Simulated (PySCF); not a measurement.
CH2Cl2, charge -1, doublet, at the geometry of the source list (a state made from the parent by changing its charge; the spin is typed, not shown lowest) (in this run its highest filled SCF level lies above zero, so its values depend strongly on the basis, on diffuse functions most of all). Base run: PBE/cc-pVDZ (PySCF).

PySCF was given this input:
```python
from pyscf import gto, scf, dft

mol = gto.Mole()
mol.atom = '''
    Cl   -1.449200    0.862500   -0.041200
    C    -0.002200   -0.155500    0.009000
    Cl    1.473300    0.819800   -0.055700
    H    -0.005700   -0.711500    0.945800
    H    -0.016200   -0.815300   -0.857800
'''
mol.basis = 'cc-pvdz'
mol.charge = -1
mol.spin = 1
mol.verbose = 5
mol.build()

mf = dft.UKS(mol)
mf.xc = 'pbe'
mf.kernel()
```

Variants of this job, named by their change:

| change | basis functions | E (Eh) | HOMO (eV) |
|---|---|---|---|
| base | 60 | -959.19682 | 5.21 |
| basis = x2c-SVPall; relativity = spin-free X2C | 60 | -961.67308 | 5.59 |
| basis = x2c-SVPall; relativity = spin-free X2C; nucleus = Gaussian (with mol.nucmod = 'G') | 60 | -961.67223 | 5.59 |
| basis = x2c-TZVPall; relativity = spin-free X2C; nucleus = Gaussian (with mol.nucmod = 'G') | 117 | -962.11047 | 4.63 |
| basis = x2c-TZVPall; relativity = none | 117 | -958.75975 | 4.63 |
| basis = jorge-DZP-DKH; relativity = none | 73 | -958.79673 | 4.86 |
| basis = jorge-DZP-DKH; relativity = spin-free X2C; nucleus = Gaussian (with mol.nucmod = 'G') | 73 | -962.08046 | 4.86 |
| basis = x2c-SVPall; relativity = none | 60 | -958.49309 | 5.58 |
| basis = x2c-TZVPall; relativity = spin-free X2C | 117 | -962.11139 | 4.63 |
| basis = jorge-DZP-DKH; relativity = spin-free X2C | 73 | -962.08142 | 4.86 |

Totals shift with the method and basis; they matter in differences.

Open shells are given as the SCF converged; they aren't shown to be the lowest states, and a large step between rows can be another state.

Basis sets contracted for a relativistic Hamiltonian are a mismatch without it, so the rows without relativity aren't non-relativistic limits. No row has spin-orbit coupling; sets with core potentials leave out the core electrons.
